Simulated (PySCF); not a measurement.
# NOF (nitrosyl fluoride) at BLYP/def2-TZVPP

What is the energy change on altering one bond length of NOF (nitrosyl fluoride) at BLYP/def2-TZVPP? 

Program for the calculation: PySCF 2.14.0.

5 further runs of the same task are left out: 5 set aside as unsound or not needed. Runs told in other sessions of the task aren't counted.

**1. The system as given**

NOF: 3 atoms, total charge 0, spin state singlet. As SMILES, `O=NF`. Geometry: relaxed at GFN2-xTB.

Bond lengths: O1–N2 1.139 Å, N2–F3 1.492 Å. Angles: O1–N2–F3 111.3°.

**2. The energy at BLYP/def2-TZVPP**

Contents of input.xyz:

```xyz
3

O      0.881240     0.243070     0.511850
N      0.147270    -0.481640     0.029090
F     -1.028520     0.238580    -0.540950
```

Contents of job.py:

```python
from pyscf import gto, dft

system = gto.M(
    atom='input.xyz',
    basis='def2-tzvpp',
    spin=0,
    max_memory=1860,
    charge=0,
    verbose=3,
)

ks = dft.RKS(system, xc='blyp')
ks.conv_tol = 1e-10
ks.grids.level = 5
ks.kernel()
if not ks.converged:
    ks = ks.newton().run(ks.mo_coeff, ks.mo_occ)

e_tot = ks.e_tot
print(f'total energy: {e_tot:.8f} hartree')
```

Command:

```
OMP_NUM_THREADS=1 python job.py
```

What it wrote:

```text
converged SCF energy = -229.814394015437
total energy: -229.81439402 hartree
```

Wall time 8.1 s (1 thread of Arm Neoverse V2, shared host); peak memory 0.44 GiB.

**3. The distorted shape at the same level**

Contents of calc.py:

```python
from pyscf import gto, dft

mol = gto.M(
    atom='''
O      1.821834    -0.333083     0.967863
N      1.087864    -1.057793     0.485103
F     -1.028520     0.238580    -0.540950
''',
    basis='def2-tzvpp',
    charge=0,
    verbose=3,
    max_memory=1860,
)

myscf = dft.RKS(mol, xc='blyp')
myscf.grids.level = 5
myscf.conv_tol = 1e-10
myscf.kernel()
if not myscf.converged:
    myscf = myscf.newton().run(myscf.mo_coeff, myscf.mo_occ)

energy = myscf.e_tot
print('E(%s) = %.9f' % ('BLYP', energy))
```

Command:

```
OMP_NUM_THREADS=1 python calc.py
```

What it wrote:

```text
SCF not converged.
SCF energy = -229.746816760778
converged SCF energy = -229.746816774
E(BLYP) = -229.746816774
```

Wall time 26 s (1 thread of Arm Neoverse V2, shared host); peak memory 0.51 GiB.

**4. What came out**

Level: BLYP/def2-TZVPP.

```
                                                         quantity          value
                                        first shape: total energy  -229.81439 Eh
                                       first shape: dipole moment         1.27 D
                                         first shape: HOMO energy       -8.10 eV
                                         first shape: LUMO energy       -4.54 eV
                                       first shape: HOMO–LUMO gap        3.56 eV
                                    distorted shape: total energy  -229.74682 Eh
                                   distorted shape: dipole moment         5.61 D
                                     distorted shape: HOMO energy       -6.61 eV
                                     distorted shape: LUMO energy       -6.45 eV
                                   distorted shape: HOMO–LUMO gap        0.17 eV
energy change with the N2–F3 bond stretched from 1.492 to 2.686 Å       1.839 eV
```

What this shows: One bond (distorted shape) is far stretched, which a spin-restricted single reference describes badly; a broken-symmetry solution may lie lower. With the N2–F3 bond stretched from 1.492 to 2.686 Å the energy rises by 1.84 eV (177 kJ/mol). The first shape isn't relaxed at this level, so the change isn't measured from a minimum. A restricted reference can't describe the breaking bond well at this length. Mulliken charges (first shape) run from -0.19 on F3 to +0.19 on N2. Mulliken charges (distorted shape) run from -0.40 on F3 to +0.27 on N2; they depend strongly on the basis.
